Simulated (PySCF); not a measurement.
# SiH2F (SMILES F[SiH2]): levels of theory compared

We compute a comparison of 6 runs (UB3LYP/STO-3G, UM06-2X/STO-3G, UPBE0/STO-3G, USVWN5/STO-3G, UMP2/STO-3G, NEVPT2(13,10)/STO-3G) of SiH2F. The job is set up through a Python script.

The calculation is run with PySCF 2.14.0.

8 further runs of the same task are left out: 8 set aside as unsound or not needed.

**1. The structure to begin with**

The species is SiH2F (4 atoms), meant as a doublet with charge 0. SMILES: `F[SiH2]`. The Si2–H3 distance was set to 3.185 Å, away from the relaxed value. At this shape a bond of the SMILES string is far longer than usual.

Bond lengths: F1–Si2 1.621 Å, Si2–H4 1.448 Å. Angles: F1–Si2–H4 104.7°.

**2. A single-point energy at UB3LYP/STO-3G (run 1)**

run.py

```python
from pyscf import gto, dft

mol = gto.M(
    atom='''
F      4.767607    -0.915710    -0.770604
Si     2.258542    -2.640010    -0.433023
H     -2.305334     1.282217    -0.494428
H      2.747301    -4.144647     1.798536
''',
    max_memory=1860,
    unit='bohr',
    spin=1,
    verbose=4,
    charge=0,
    basis='sto-3g',
)

ks = dft.UKS(mol)
ks.xc = 'b3lyp'
ks.conv_tol = 1e-10
ks.grids.level = 5
ks.kernel()
if not ks.converged:
    ks = ks.newton().run(ks.mo_coeff, ks.mo_occ)

etot = ks.e_tot
print(f'total energy: {etot:.8f} hartree')
```

On the command line:

```sh
$ OMP_NUM_THREADS=1 python run.py
```

The program printed:

```text
PySCF version 2.14.0

[... 53 lines left out ...]
WARN: HOMO -0.172297234830703 >= LUMO -0.172297234830704
[... 54 lines left out ...]
converged SCF energy = -385.528809146512  <S^2> = 0.75463919  2S+1 = 2.0046338
total energy: -385.52880915 hartree
```

Run time: 4.2 s. Hardware: 1 thread of Arm Neoverse V2, shared host; peak memory 0.19 GiB.

**3. A single-point energy at UM06-2X/STO-3G (run 2)**

job.py

```python
from pyscf import gto, dft

molecule = gto.M(
    atom='''
F      2.522909    -0.484573    -0.407786
Si     1.195169    -1.397033    -0.229146
H     -1.219930     0.678520    -0.261640
H      1.453809    -2.193253     0.951744
''',
    verbose=3,
    charge=0,
    spin=1,
    basis='sto-3g',
    max_memory=1860,
)

mf = dft.UKS(molecule)
mf.xc = 'm06-2x'
mf.conv_tol = 1e-10
mf.grids.level = 5
mf.kernel()
if not mf.converged:
    mf = mf.newton().run(mf.mo_coeff, mf.mo_occ)

e_final = mf.e_tot
print('E(%s) = %.9f' % ('M06-2X', e_final))
```

On the command line:

```sh
$ OMP_NUM_THREADS=1 python job.py
```

The program printed:

```text
converged SCF energy = -385.536875097566  <S^2> = 0.75222574  2S+1 = 2.0022245
E(M06-2X) = -385.536875098
```

Wall time 5.7 s (1 thread of Arm Neoverse V2, shared host); peak memory 0.2 GiB.

Runs 3 to 4 aren't shown in full; the table further down has their settings and results.

**4. The energy at UMP2/STO-3G (run 5)**

mol.xyz

```xyz
4

F      2.522909    -0.484573    -0.407786
Si     1.195169    -1.397033    -0.229146
H     -1.219930     0.678520    -0.261640
H      1.453809    -2.193253     0.951744
```

input.py

```python
from pyscf import gto, mp

mol = gto.M(
    atom='mol.xyz',
    charge=0,
    basis='sto-3g',
    verbose=3,
    spin=1,
    max_memory=1860,
)

calc0 = mol.UHF()
calc0.conv_tol = 1e-10
calc0.kernel()
if not calc0.converged:
    calc0 = calc0.newton().run(calc0.mo_coeff, calc0.mo_occ)

pt = mp.MP2(calc0, frozen=6).run()
e_tot = pt.e_tot
print(f'total energy: {e_tot:.8f} hartree')
```

On the command line:

```sh
$ OMP_NUM_THREADS=1 python input.py
```

The program printed:

```text
converged SCF energy = -384.631191882987  <S^2> = 0.81450551  2S+1 = 2.0634975
E(UMP2) = -384.681308494893  E_corr = -0.0501166119058643
E(SCS-UMP2) = -384.684911433404  E_corr = -0.0537195504166104
total energy: -384.68130849 hartree
```

Run time: 0.72 s. Hardware: 1 thread of Arm Neoverse V2, shared host; peak memory 0.12 GiB.

**5. The energy at NEVPT2(13,10)/STO-3G (run 6)**

run.py

```python
import numpy
from pyscf import gto, scf, mp, mcscf, mrpt

system = gto.Mole()
system.atom = '''
F      4.767607    -0.915710    -0.770604
Si     2.258542    -2.640010    -0.433023
H     -2.305334     1.282217    -0.494428
H      2.747301    -4.144647     1.798536
'''
system.basis = 'sto-3g'
system.spin = 1
system.max_memory = 1860
system.unit = 'bohr'
system.verbose = 4
system.build()

calc0 = scf.ROHF(system)
calc0.conv_tol = 1e-10
calc0.kernel()
if not calc0.converged:
    calc0 = calc0.newton().run(calc0.mo_coeff, calc0.mo_occ)

pt = mp.MP2(scf.addons.convert_to_uhf(calc0)).run()
noons, natorbs = mcscf.addons.make_natural_orbitals(pt)
print('natural occupations', numpy.round(noons[:40], 4))
cas = mcscf.CASSCF(calc0, 10, 13)
cas.fix_spin_(ss=0.75)
cas.natorb = True
cas.kernel(natorbs)
e_pt2 = mrpt.NEVPT(cas).kernel()
etot = cas.e_tot + e_pt2
print('Final energy', etot)
```

On the command line:

```sh
$ OMP_NUM_THREADS=1 python run.py
```

The program printed:

```text
PySCF version 2.14.0

[... 64 lines left out ...]
converged SCF energy = -384.630863621742
[... 32 lines left out ...]
sorting_mo_energy = False
[... 30 lines left out ...]
1-step CASSCF converged in   8 macro ( 53 JK  17 micro) steps
[... 3 lines left out ...]
Natural orbital (expansion on meta-Lowdin AOs) in CAS space
[... 24 lines left out ...]
CASSCF energy = -384.704308145321
[... 7 lines left out ...]
Natural orbital (expansion on meta-Lowdin AOs) in CAS space
[... 32 lines left out ...]
Nevpt2 Energy = -0.002204915390097
Final energy -384.7065130607113
```

Run time: 17 s. Hardware: 1 thread of Arm Neoverse V2, shared host; peak memory 0.16 GiB.

**6. All runs side by side**

```csv
run,level,integration grid,frozen core orbitals,energy (Eh),dipole moment (D) of the reference,HOMO energy (eV),LUMO energy (eV),wall time
1,UB3LYP/STO-3G,5,–,-385.528809,0.38,-2.59,1.50,4.2 s
2,UM06-2X/STO-3G,5,–,-385.536875,0.17,-3.98,3.15,5.7 s
3,UPBE0/STO-3G,5,–,-385.328744,0.31,-2.75,2.05,3.9 s
4,USVWN5/STO-3G,5,–,-383.651110,0.71,-1.32,0.69,2.1 s
5,UMP2/STO-3G,–,6,-384.681308,0.62,-6.03,6.32,0.72 s
6,"NEVPT2(13,10)/STO-3G",–,–,-384.706513,0.59,–,–,17 s
```

**7. Summary of results**

```
                                   quantity          value
                        run 6: total energy  -384.70651 Eh
run 6: dipole moment (Hartree–Fock density)         0.59 D
```

**Reading.** Over runs 1, 2, 3, 4 the dipole moment (its size) runs from 0.17 D (UM06-2X/STO-3G) to 0.71 D (USVWN5/STO-3G). Totals of different functionals can't be ranked against each other. In runs 1, 2, 3, 4, 5, 6 the basis is minimal, so the values are rough. All runs together took 34 s, the longest 17 s.
